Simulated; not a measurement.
Harmonic frequencies (cm⁻¹) at PBE0-D4/def2-TZVP from the program: 60, 253, 576, 678, 851, 890, 919, 943, 949, 975, 1050, 1134, 1171, 1192, 1200, 1264, 1266, 1316, 1342, 1369, 1403, 1479, 1490, 1519, 1531, 3006, 3012, 3061, 3065, 3084, 3086, 3124, 3132.

(1) Which molecule is it?
A. `CC(C)C=O`
B. `C=C(C)OC`
C. `C1CCOC1`
D. `C=COCC`

## Answers

(1) C.

Wall-clock times of runs on species here: PBE0-D4/def2-TZVP vibrational analysis (4 runs), 2.2 to 2.8 min each. They ran on 4 threads of Arm Neoverse V1 or Intel Xeon Platinum 8375C. Shared hosts; development build.
